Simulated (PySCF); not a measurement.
Intended: C2H6O, triplet, at the geometry of the source list (a higher spin typed on purpose: for a closed-shell molecule this is an excited state), PySCF with CASSCF(8,9)/6-31G.

Here is a job for PySCF.
```python
from pyscf import gto, scf, mcscf
import numpy

mol = gto.M(
    atom='''
C    -0.871800    0.219300    0.194800
C     0.397900   -0.352100   -0.424700
O     1.553000    0.368900   -0.061000
H    -1.738300   -0.344000   -0.140000
H    -0.993100    1.260500   -0.094600
H    -0.823600    0.166000    1.282600
H     0.506400   -1.410800   -0.144300
H     0.351300   -0.288400   -1.514300
H     1.618200    0.380700    0.901500
''',
    basis='6-31g',
    charge=0,
    spin=2,
    verbose=4,
)

mf = scf.ROHF(mol)
mf.kernel()
mc = mcscf.CASSCF(mf, 40, 8)
mc.fix_spin_(ss=2.0)
mc.kernel()
occ = numpy.linalg.eigvalsh(mc.fcisolver.make_rdm1(mc.ci, mc.ncas, mc.nelecas))[::-1]
ss = mc.fcisolver.spin_square(mc.ci, mc.ncas, mc.nelecas)[0]
print('natural occupations', occ.round(4), ' <S^2>', round(ss, 4))
```

Output, abridged:

```
SCF max_cycles = 50
direct_scf = True
direct_scf_tol = 1e-13
num. doubly occ = 12  num. singly occ = 2
Set gradient conv threshold to 3.16228e-05
init E= -154.319233948459
  HOMO = 0.139882584842743  LUMO = 0.194165124474432  gap/eV = 1.47710
cycle= 1 E= -153.565583992989  delta_E= 0.754  |g|= 0.479  |ddm|= 4.42
  HOMO = 0.102843041443611  LUMO = 0.203764750194539  gap/eV = 2.74622
cycle= 2 E= -153.608750647164  delta_E= -0.0432  |g|= 0.602  |ddm|= 2.17
  HOMO = 0.0837305683670024  LUMO = 0.229450363982999  gap/eV = 3.96524
cycle= 3 E= -153.703495155507  delta_E= -0.0947  |g|= 0.118  |ddm|= 1.81
  HOMO = 0.0914037243080039  LUMO = 0.239316208812136  gap/eV = 4.02490
cycle= 4 E= -153.734997006599  delta_E= -0.0315  |g|= 0.117  |ddm|= 1.22
  HOMO = 0.0903612581773534  LUMO = 0.236322996283922  gap/eV = 3.97182
cycle= 5 E= -153.745798306786  delta_E= -0.0108  |g|= 0.0564  |ddm|= 0.75
  HOMO = 0.09820990443558  LUMO = 0.232160382168184  gap/eV = 3.64498
cycle= 6 E= -153.748193904627  delta_E= -0.0024  |g|= 0.0147  |ddm|= 0.304
  HOMO = 0.0982477515215652  LUMO = 0.232387976786427  gap/eV = 3.65014
cycle= 7 E= -153.748449018047  delta_E= -0.000255  |g|= 0.00506  |ddm|= 0.146
  HOMO = 0.0987130865810353  LUMO = 0.232407978710431  gap/eV = 3.63802
cycle= 8 E= -153.748471621915  delta_E= -2.26e-05  |g|= 0.00323  |ddm|= 0.0738
  HOMO = 0.0986268717004597  LUMO = 0.232335581994098  gap/eV = 3.63840
cycle= 9 E= -153.748499029839  delta_E= -2.74e-05  |g|= 0.00163  |ddm|= 0.0437
  HOMO = 0.0987914646799402  LUMO = 0.232312076872953  gap/eV = 3.63328
cycle= 10 E= -153.748508521555  delta_E= -9.49e-06  |g|= 0.000987  |ddm|= 0.0142
  HOMO = 0.0988231466174798  LUMO = 0.232265847131632  gap/eV = 3.63116
cycle= 11 E= -153.748514673635  delta_E= -6.15e-06  |g|= 0.000584  |ddm|= 0.00706
  HOMO = 0.0987941071458367  LUMO = 0.23230632971165  gap/eV = 3.63305
cycle= 12 E= -153.748516883028  delta_E= -2.21e-06  |g|= 0.000261  |ddm|= 0.0037
  HOMO = 0.0987791931447695  LUMO = 0.232323343535707  gap/eV = 3.63392
cycle= 13 E= -153.748517314477  delta_E= -4.31e-07  |g|= 7.35e-05  |ddm|= 0.00232
  HOMO = 0.0987879212233791  LUMO = 0.23231634107028  gap/eV = 3.63349
cycle= 14 E= -153.748517327363  delta_E= -1.29e-08  |g|= 2.33e-05  |ddm|= 0.000439
  HOMO = 0.0987871170953005  LUMO = 0.232318092593873  gap/eV = 3.63356
cycle= 15 E= -153.748517328287  delta_E= -9.24e-10  |g|= 8.87e-06  |ddm|= 0.000112
  HOMO = 0.0987860867030073  LUMO = 0.232318144011666  gap/eV = 3.63359
Extra cycle  E= -153.748517328347  delta_E= -5.97e-11  |g|= 5.95e-06  |ddm|= 2.86e-05
converged SCF energy = -153.748517328347
Traceback (most recent call last):
  File "input.py", line 26, in <module>
  File "site-packages/pyscf/mcscf/mc1step.py", line 870, in kernel
  File "site-packages/pyscf/mcscf/casci.py", line 878, in check_sanity
AssertionError
```

### Question
Why isn't this the intended calculation, and what should change?

### Answer
The active space reaches past the basis. The run stops with an error: `AssertionError`. Mend: 9 orbitals.
```diff
 mf.kernel()
-mc = mcscf.CASSCF(mf, 40, 8)
+mc = mcscf.CASSCF(mf, 9, 8)
 mc.fix_spin_(ss=2.0)
```
The mended run converges to -153.80505 Eh.
